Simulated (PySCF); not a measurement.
Trends in electronic spectra. Method used: PySCF 2.14.0, density-fitted response routines, TDDFT CAM-B3LYP/def2-SVPD, vertical, gas phase, core orbitals frozen in the response. Geometries: GFN2-xTB; one conformer of each isolated species. Triplets are in the Tamm–Dancoff approximation.

Question: Rank by computed lowest singlet excitation energy, lowest first.
A. `O=Cc1ccco1` (C5H4O2)
B. `FC(F)(F)p1[pH]p1[SiH3]` (CH4F3P3Si)
C. `ClCCC` (C3H7Cl)
D. `C#C[SiH2][SiH]([SiH3])[SiH3]` (C2H10Si4)
E. `C=C/C=C\CC=C` (C7H10)
F. `CC#N` (C2H3N)
G. `C[C@@H](Cl)[C@@H](C)C#N` (C5H8ClN)
H. `O=c1cccco1` (C5H4O2)

Answer: A (3.91 eV), H (4.61 eV), B (5.24 eV), E (5.65 eV), D (6.00 eV), G (7.33 eV), C (7.45 eV), F (7.93 eV).

```csv
SMILES,S1 (eV),HOMO (eV),f (S1),LUMO (eV),first f ≥ 0.01 (nm),S1 mainly
O=Cc1ccco1,3.91,-8.55,0.000,-0.87,246,H-1→L (93%)
O=c1cccco1,4.61,-8.35,0.137,-0.83,269,H→L (98%)
FC(F)(F)p1[pH]p1[SiH3],5.24,-8.78,0.011,-0.08,237,H→L (93%)
C=C/C=C\CC=C,5.65,-7.82,0.887,0.20,219,H→L (97%)
C#C[SiH2][SiH]([SiH3])[SiH3],6.00,-9.12,0.005,0.13,197,H→L (28%)
C[C@@H](Cl)[C@@H](C)C#N,7.33,-10.30,0.001,0.92,148,H→L (77%)
CCCCl,7.45,-9.77,0.002,1.16,151,H-1→L (46%)
CC#N,7.93,-11.00,0.000,0.98,129,H-1/H→L+1/L+2 (≥68%)
```

H and L stand for HOMO and LUMO. A slash joins orbitals within 0.01 eV of each other, whose weights are summed (≥ marks a lower bound).

Mean S1 by what the SMILES shows (count): a double or triple bond but no aromatic ring 6.73 eV (4); an aromatic ring 4.59 eV (3).

Time and hardware: 8 timed runs behind this (TDDFT CAM-B3LYP/def2-SVPD; inputs of 6 to 17 atoms) took 2.4 to 99 s of wall time each (median 27 s), on one thread of Arm Neoverse N1 or Arm Neoverse V2 (where recorded). Some hosts were shared with other jobs.
